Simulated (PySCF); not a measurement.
**One shape, several levels: C2H4ClNO (chloroacetamide)**

We compute a comparison of 4 runs (HF/6-31G*, BP86/6-31G*, B3LYP/6-31G*, PBE0/def2-SVP) of C2H4ClNO (chloroacetamide). Input form: a Python script.

The calculation is run with PySCF 2.14.0.

## Step 1: The molecule

The species is C2H4ClNO (9 atoms), meant as a singlet with charge 0. As SMILES, `NC(=O)CCl`. Geometry: relaxed at PBE0-D4/def2-TZVP. This is one conformer, not always the lowest.

Bond lengths: N1–C2 1.343 Å, C2–O3 1.212 Å, C2–C4 1.519 Å, C4–Cl5 1.781 Å, N1–H6 1.005 Å, N1–H7 1.004 Å, C4–H8 1.089 Å, C4–H9 1.088 Å. Some angles: N1–C2–O3 124.7°, N1–C2–C4 117.6°, O3–C2–C4 117.7°, C2–C4–Cl5 116.5°, C2–N1–H6 118.4°, C2–N1–H7 121.2°, C2–C4–H8 107.9°, C2–C4–H9 107.9°, Cl5–C4–H8 107.8°, Cl5–C4–H9 107.8°.

## Step 2: Energy and forces at HF/6-31G(d) (spherical functions) (run 1)

Contents of calc.py:

```python
# NC(=O)CCl
from pyscf import gto

mol = gto.M(
    atom='''
N     -0.186705     2.130477     1.425420
C      0.770252    -0.181414     1.002878
O      2.248207    -1.252322     2.386913
C     -0.061794    -1.551843    -1.377799
Cl    -2.218538     0.082392    -3.377885
H      0.349221     3.056821     2.993704
H     -1.406523     2.926808     0.208626
H     -0.947131    -3.320438    -0.812204
H      1.620062    -1.978165    -2.482344
''',
    unit='bohr',
    verbose=4,
    charge=0,
    max_memory=1860,
    spin=0,
    basis='6-31g*',
)

mf = mol.RHF()
mf.conv_tol = 1e-10
mf.kernel()
if not mf.converged:
    mf = mf.newton().run(mf.mo_coeff, mf.mo_occ)

e_tot = mf.e_tot
print('E(%s) = %.9f' % ('HF', e_tot))
grad = mf.nuc_grad_method().kernel()
dip = mf.dip_moment()
pop, q = mf.mulliken_pop()
```

Run with:

```console
$ OMP_NUM_THREADS=1 python calc.py
```

The program printed:

```text
PySCF version 2.14.0

[... 67 lines left out ...]
converged SCF energy = -666.869526216301
[... 12 lines left out ...]
Dipole moment(X, Y, Z, Debye): -1.32796,  1.61345, -0.69376
[... 53 lines left out ...]
pop of  3 C 3dyz          0.01256
pop of  3 C 3dz^2         0.00806
pop of  3 C 3dxz          0.01580
pop of  3 C 3dx2-y2       0.00930
pop of  4 Cl 1s           1.99973
pop of  4 Cl 2s           1.99820
pop of  4 Cl 3s           1.35599
pop of  4 Cl 4s           0.58911
pop of  4 Cl 2px          1.99356
pop of  4 Cl 2py          1.99408
pop of  4 Cl 2pz          1.99366
pop of  4 Cl 3px          1.16533
pop of  4 Cl 3py          1.22244
pop of  4 Cl 3pz          1.18219
pop of  4 Cl 4px          0.48848
pop of  4 Cl 4py          0.55477
pop of  4 Cl 4pz          0.51915
pop of  4 Cl 3dxy         0.00670
pop of  4 Cl 3dyz         0.00642
pop of  4 Cl 3dz^2        0.00239
pop of  4 Cl 3dxz         0.01045
pop of  4 Cl 3dx2-y2      0.00285
pop of  5 H 1s            0.48391
pop of  5 H 2s            0.10204
pop of  6 H 1s            0.48297
pop of  6 H 2s            0.08738
pop of  7 H 1s            0.51639
pop of  7 H 2s            0.22320
pop of  8 H 1s            0.51641
pop of  8 H 2s            0.22298
 ** Mulliken atomic charges  **
charge of    0N =     -0.95532
charge of    1C =      0.78927
charge of    2O =     -0.61386
charge of    3C =     -0.49932
charge of    4Cl =     -0.08550
charge of    5H =      0.41405
charge of    6H =      0.42965
charge of    7H =      0.26042
charge of    8H =      0.26061
```

It took 17 s on 1 thread of Intel Xeon at 2.50GHz (Skylake/Cascade Lake), shared host; peak memory 0.16 GiB.

## Step 3: Energy and gradient at BP86/6-31G(d) (spherical functions) (run 2)

Contents of calc.py:

```python
import pyscf.grad
from pyscf import gto, dft

mol = gto.Mole()
mol.atom = [
    ('N', (-0.098800, 1.127400, 0.754300)),
    ('C', (0.407600, -0.096000, 0.530700)),
    ('O', (1.189700, -0.662700, 1.263100)),
    ('C', (-0.032700, -0.821200, -0.729100)),
    ('Cl', (-1.174000, 0.043600, -1.787500)),
    ('H', (0.184800, 1.617600, 1.584200)),
    ('H', (-0.744300, 1.548800, 0.110400)),
    ('H', (-0.501200, -1.757100, -0.429800)),
    ('H', (0.857300, -1.046800, -1.313600)),
]
mol.charge = 0
mol.spin = 0
mol.verbose = 4
mol.basis = '6-31g*'
mol.max_memory = 1860
mol.build()

calc0 = dft.RKS(mol, xc='bp86')
calc0.conv_tol = 1e-10
calc0.grids.level = 5
calc0.kernel()
if not calc0.converged:
    calc0 = calc0.newton().run(calc0.mo_coeff, calc0.mo_occ)

etot = calc0.e_tot
print(f'total energy: {etot:.8f} hartree')
grad = calc0.Gradients().kernel()
calc0.analyze()
```

Run with:

```console
$ OMP_NUM_THREADS=1 python calc.py
```

The program printed:

```text
PySCF version 2.14.0

[... 85 lines left out ...]
total energy: -668.82766543 hartree
[... 22 lines left out ...]
MO #2   energy= -18.7627931706788  occ= 2
[... 7 lines left out ...]
MO #10  energy= -0.960686151270993 occ= 2
[... 7 lines left out ...]
MO #18  energy= -0.390145906885288 occ= 2
[... 7 lines left out ...]
MO #26  energy= -0.0107837532149945 occ= 0
[... 7 lines left out ...]
MO #34  energy= 0.379138948051234  occ= 0
[... 7 lines left out ...]
MO #42  energy= 0.59041974202701   occ= 0
[... 7 lines left out ...]
MO #50  energy= 0.822857967342426  occ= 0
[... 7 lines left out ...]
MO #58  energy= 1.04437922894416   occ= 0
[... 7 lines left out ...]
MO #66  energy= 1.69243176158938   occ= 0
[... 7 lines left out ...]
MO #74  energy= 2.13250842913116   occ= 0
[... 7 lines left out ...]
MO #82  energy= 2.98918962975817   occ= 0
[... 55 lines left out ...]
pop of  3 C 3dz^2         0.00109
pop of  3 C 3dxz          0.00202
pop of  3 C 3dx2-y2       0.00139
pop of  4 Cl 1s           2.00000
pop of  4 Cl 2s           1.99982
pop of  4 Cl 3s           1.88275
pop of  4 Cl 4s           0.00405
pop of  4 Cl 2px          1.99992
pop of  4 Cl 2py          1.99992
pop of  4 Cl 2pz          1.99992
pop of  4 Cl 3px          1.69047
pop of  4 Cl 3py          1.79604
pop of  4 Cl 3pz          1.72657
pop of  4 Cl 4px          0.00426
pop of  4 Cl 4py          0.00331
pop of  4 Cl 4pz          0.00359
pop of  4 Cl 3dxy         0.00223
pop of  4 Cl 3dyz         0.00213
pop of  4 Cl 3dz^2        0.00136
pop of  4 Cl 3dxz         0.00369
pop of  4 Cl 3dx2-y2      0.00127
pop of  5 H 1s            0.74024
pop of  5 H 2s            0.01714
pop of  6 H 1s            0.74458
pop of  6 H 2s            0.01479
pop of  7 H 1s            0.83841
pop of  7 H 2s            0.01039
pop of  8 H 1s            0.83831
pop of  8 H 2s            0.01042
 ** Mulliken atomic charges  **
charge of    0N =     -0.36074
charge of    1C =      0.36098
charge of    2O =     -0.45074
charge of    3C =     -0.21394
charge of    4Cl =     -0.12128
charge of    5H =      0.24261
charge of    6H =      0.24063
charge of    7H =      0.15121
charge of    8H =      0.15128
Dipole moment(X, Y, Z, Debye): -1.00756,  1.59129, -0.22285
```

Wall time 63 s (1 thread of Intel Xeon at 2.50GHz (Skylake/Cascade Lake), shared host); peak memory 0.8 GiB.

Run 3 isn't shown in full; the table further down has it.

## Step 4: Energy and gradient at PBE0/def2-SVP (run 4)

Contents of geometry.xyz:

```xyz
9

N     -0.098800     1.127400     0.754300
C      0.407600    -0.096000     0.530700
O      1.189700    -0.662700     1.263100
C     -0.032700    -0.821200    -0.729100
Cl    -1.174000     0.043600    -1.787500
H      0.184800     1.617600     1.584200
H     -0.744300     1.548800     0.110400
H     -0.501200    -1.757100    -0.429800
H      0.857300    -1.046800    -1.313600
```

Contents of input.py:

```python
from pyscf import gto, dft

system = gto.Mole()
system.atom = 'geometry.xyz'
system.spin = 0
system.verbose = 4
system.max_memory = 1860
system.basis = 'def2-svp'
system.build()

mf = dft.RKS(system, xc='pbe0')
mf.grids.level = 5
mf.conv_tol = 1e-10
mf.kernel()
if not mf.converged:
    mf = mf.newton().run(mf.mo_coeff, mf.mo_occ)

etot = mf.e_tot
print('E = %.10f Eh' % etot)
grad = mf.nuc_grad_method().kernel()
mf.analyze()
```

Run with:

```console
$ OMP_NUM_THREADS=1 python input.py
```

The program printed:

```text
PySCF version 2.14.0

[... 93 lines left out ...]
Total Energy =                        -668.131927249872319
[... 10 lines left out ...]
MO #4   energy= -10.3441669535718  occ= 2
[... 8 lines left out ...]
MO #13  energy= -0.731724914853312 occ= 2
[... 8 lines left out ...]
MO #22  energy= -0.322983783253313 occ= 2
[... 8 lines left out ...]
MO #31  energy= 0.220995415815292  occ= 0
[... 8 lines left out ...]
MO #40  energy= 0.562314689452358  occ= 0
[... 8 lines left out ...]
MO #49  energy= 0.79878802536964   occ= 0
[... 8 lines left out ...]
MO #58  energy= 1.11863259548291   occ= 0
[... 8 lines left out ...]
MO #67  energy= 1.59550578469817   occ= 0
[... 8 lines left out ...]
MO #76  energy= 2.07432734117464   occ= 0
[... 8 lines left out ...]
MO #85  energy= 2.71175340045069   occ= 0
[... 8 lines left out ...]
MO #94  energy= 3.69942031707955   occ= 0
[... 67 lines left out ...]
pop of  4 Cl 3pz          1.73435
pop of  4 Cl 4px          0.00183
pop of  4 Cl 4py          0.00152
pop of  4 Cl 4pz          0.00162
pop of  4 Cl 3dxy         0.00258
pop of  4 Cl 3dyz         0.00252
pop of  4 Cl 3dz^2        0.00151
pop of  4 Cl 3dxz         0.00413
pop of  4 Cl 3dx2-y2      0.00145
pop of  5 H 1s            0.74191
pop of  5 H 2s            0.01521
pop of  5 H 2px           0.00083
pop of  5 H 2py           0.00055
pop of  5 H 2pz           0.00128
pop of  6 H 1s            0.74603
pop of  6 H 2s            0.01357
pop of  6 H 2px           0.00148
pop of  6 H 2py           0.00067
pop of  6 H 2pz           0.00110
pop of  7 H 1s            0.84020
pop of  7 H 2s            0.01164
pop of  7 H 2px           0.00035
pop of  7 H 2py           0.00105
pop of  7 H 2pz           0.00017
pop of  8 H 1s            0.84011
pop of  8 H 2s            0.01168
pop of  8 H 2px           0.00089
pop of  8 H 2py           0.00016
pop of  8 H 2pz           0.00052
 ** Mulliken atomic charges  **
charge of    0N =     -0.38023
charge of    1C =      0.40850
charge of    2O =     -0.48394
charge of    3C =     -0.18298
charge of    4Cl =     -0.13194
charge of    5H =      0.24022
charge of    6H =      0.23715
charge of    7H =      0.14658
charge of    8H =      0.14663
Dipole moment(X, Y, Z, Debye): -1.27396,  1.64972, -0.58338
```

It took 64 s on 1 thread of Intel Xeon at 2.50GHz (Skylake/Cascade Lake), shared host; peak memory 0.93 GiB.

## Step 5: The series

```tsv
run	level	integration grid	Cartesian functions	energy (Eh)	dipole moment (D)	HOMO energy (eV)	LUMO energy (eV)	wall time
1	HF/6-31G* (spherical functions)	–	no	-666.869526	2.20	-11.41	5.07	17 s
2	BP86/6-31G* (spherical functions)	5	no	-668.827665	1.90	-5.82	-0.33	63 s
3	B3LYP/6-31G* (Cartesian functions)	5	yes	-668.804308	1.98	-7.07	0.60	63 s
4	PBE0/def2-SVP	5	no	-668.131927	2.16	-7.43	0.76	64 s
```

## Step 6: Summary of results

| quantity | value |
| --- | --- |
| run 4: total energy | -668.13193 Eh |
| run 4: dipole moment | 2.16 D |
| run 4: HOMO energy | -7.43 eV |
| run 4: LUMO energy | 0.76 eV |
| run 4: HOMO–LUMO gap | 8.19 eV |
| run 4: largest force on an atom | 0.333 eV/Å |

The dipole moment (its size) runs from 1.90 D (BP86/6-31G*) to 2.20 D (HF/6-31G*). The HOMO–LUMO gap runs from 5.48 eV (BP86/6-31G*) to 16.48 eV (HF/6-31G*). Exact exchange widens orbital gaps. Totals of different functionals can't be ranked against each other. All runs together took 3.4 min, the longest 64 s.
